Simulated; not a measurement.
Results of PBE-D3(BJ) (plane waves, PAW) for HgI2 (P4₂/nmc, No. 137).

Run with plane-wave cutoff 520 eV, 8×8×4 k mesh (along the axes of the cell as run), Fermi–Dirac smearing 0.01 eV, scalar-relativistic PAW data made under PBE.

Computed at the level's own relaxed cell.

Question: Estimate the lattice constant a and lattice parameter c that the calculation returns.

Answer: 
* **lattice constant a**: 4.408 Å
* **lattice parameter c**: 12.376 Å

Note: the relaxation could not lower the start's symmetry, so the cell can be a saddle point above a distorted one.

Spin–orbit coupling is not included; it can shift volumes and moduli of such heavy elements.

The result took around 4 core-minutes (rough).
